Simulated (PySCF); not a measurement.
Input for PySCF:
```python
from pyscf import gto, scf, dft

mol = gto.Mole()
mol.atom = '''
    N    -0.00000000   -0.00000000   -0.12795737
    H     0.00000000    0.00000000    0.89570158
'''
mol.basis = 'def2-tzvp'
mol.spin = 4
mol.verbose = 4
mol.build()

mf = dft.ROKS(mol)
mf.xc = 'camb3lyp'
mf.kernel()
mf.analyze()
```

Question: Predict the dipole moment from CAMB3LYP/def2-TZVP.

Answer: 3.84 D

Question: Estimate the number of basis functions that CAMB3LYP/def2-TZVP returns for this input.

Answer: 37

Question: Give the nuclear repulsion energy for this geometry, which doesn't depend on the functional or basis.

Answer: 3.6186 Eh

The input sets a quintet, an excited state of NH, whose ground state is a triplet. The dipole moment belongs to this quintet, and may shift with diffuse functions, which def2-TZVP lacks.
